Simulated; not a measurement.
A run for the program: R-CCSD(T)/aug-cc-pVDZ on NH3 (SMILES N).

Input:
```yaml
crystal:
  periodic: [false, false, false]
  atoms:
    - {symbol: N, position_ang: [0.02759467, -0.06639795, 0.46094926]}
    - {symbol: H, position_ang: [-0.92041944, -0.34525065, 0.23491885]}
    - {symbol: H, position_ang: [0.27489289, 0.70251511, -0.15196981]}
    - {symbol: H, position_ang: [0.63870079, -0.84437725, 0.23990681]}
basis:
  gaussian:
    orbitals: aug-cc-pVDZ
magnetization: {spin_polarized: false}
correlation: {method: ccsd_t, electrons: outside_noble_gas}
scf: {lower_state_search: off}
```

Q: Predict the final total energy.

A: -56.4252 hartree (reference determinant -56.2053, T1 diagnostic 0.010).
